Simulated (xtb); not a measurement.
C3H3, charge -1, quintet, geometry from GFN2-xTB of the parent state (a higher spin typed on purpose: for a closed-shell molecule this is an excited state); GFN1-xTB in xtb.

xtb was given this input:
```
$ xtb mol.xyz --gfn 1 --chrg -1 --uhf 4 --json

# file mol.xyz
6

C     -0.00058846    -0.06735310     0.13145175
C      0.01272709     0.42165409     1.28692893
C     -0.00916618    -0.23508926    -1.20054090
H      0.00817204    -0.08669387     2.25254432
H      0.90933867    -0.33006222    -1.78374476
H     -0.93534543    -0.29851433    -1.77583821
```

Problem. Write the output that xtb gives for this input, abridged.

Solution. 
```
   ID    Z sym.   atoms
    1    6 C      1-3
    2    1 H      4-6

           -------------------------------------------------
          |                Calculation Setup                |
           -------------------------------------------------

           -------------------------------------------------
          |                 G F N 1 - x T B                 |
           -------------------------------------------------

          ...................................................
          :                      SETUP                      :
          :.................................................:
          :  # basis functions                  18          :
          :  # atomic orbitals                  18          :
          :  # shells                           12          :
          :  # electrons                        16          :
          :  # halogen bonds                     0          :
          :  max. iterations                   250          :
          :  Hamiltonian                  GFN1-xTB          :
          :  restarted?                      false          :
          :  GBSA solvation                  false          :
          :  PC potential                    false          :
          :  electronic temp.          300.0000000     K    :
          :  accuracy                    1.0000000          :
          :  -> integral cutoff          0.2500000E+02      :
          :  -> integral neglect         0.1000000E-07      :
          :  -> SCF convergence          0.1000000E-05 Eh   :
          :  -> wf. convergence          0.2000000E-04 e    :
          :  Broyden damping             0.4000000          :
          :  net charge                         -1          :
          :  unpaired electrons                  4          :
          ...................................................

 iter      E             dE          RMSdq      gap      omega  full diag
   1     -7.7840730 -0.778407E+01  0.104E+01    0.46       0.0  T
   2     -7.7957025 -0.116295E-01  0.642E+00    0.77       1.0  T
   3     -7.7957874 -0.848395E-04  0.271E-01    0.96       1.0  T
   4     -7.7959930 -0.205679E-03  0.142E-01    0.85       1.0  T
   5     -7.7960210 -0.279320E-04  0.505E-02    0.87       1.0  T
   6     -7.7960261 -0.514812E-05  0.281E-03    0.86      14.5  T
   7     -7.7960261 -0.134514E-07  0.645E-04    0.86      63.3  T
   8     -7.7960261 -0.859798E-09  0.149E-04    0.86     274.7  T
[...]
         :: total energy              -7.628000210795 Eh    ::
[...]
        10        1.0000            0.0886729               2.4129 (HOMO)
        11                          0.1202053               3.2710 (LUMO)
        12                          0.1629289               4.4335
        13                          0.1666036               4.5335
        14                          0.4944282              13.4541
        15                          0.5782895              15.7361
        16                          0.6036540              16.4263
        17                          0.7234341              19.6856
        18                          1.3458025              36.6211
      -------------------------------------------------------------
                  HL-Gap            0.0315324 Eh            0.8580 eV
             Fermi-level           -0.0319092 Eh           -0.8683 eV

  Mulliken/CM5 charges         n(s)   n(p)   n(d)
     1C    -0.31070 -0.32160   1.057  3.253  0.000
     2C    -0.26568 -0.31373   1.164  3.101  0.000
     3C    -0.17882 -0.27400   1.003  3.175  0.000
     4H    -0.10814 -0.05665   1.108  0.000  0.000
     5H    -0.06833 -0.01701   1.068  0.000  0.000
     6H    -0.06833 -0.01701   1.068  0.000  0.000

Wiberg/Mayer (AO) data.
largest (>0.10) Wiberg bond orders for each atom

 ---------------------------------------------------------------------------
     #   Z sym  total        # sym  WBO       # sym  WBO       # sym  WBO
 ---------------------------------------------------------------------------
     1   6 C    2.837 --     3 C    1.322     2 C    1.274
     2   6 C    2.509 --     1 C    1.274     4 H    1.020     3 C    0.185
     3   6 C    3.399 --     1 C    1.322     6 H    0.937     5 H    0.937
                             2 C    0.185
     4   1 H    1.118 --     2 C    1.020
     5   1 H    1.055 --     3 C    0.937
     6   1 H    1.055 --     3 C    0.937
 ---------------------------------------------------------------------------

Topologies differ in total number of bonds
Writing topology from bond orders to xtbtopo.mol

 dipole moment from electron density (au)
     X       Y       Z
  -0.0045  -0.1471  -0.4521  total (Debye):    1.209

           -------------------------------------------------
          | TOTAL ENERGY               -7.628000210795 Eh   |
          | GRADIENT NORM               0.425209282093 Eh/α |
          | HOMO-LUMO GAP               0.858039019810 eV   |
           -------------------------------------------------

normal termination of xtb
```
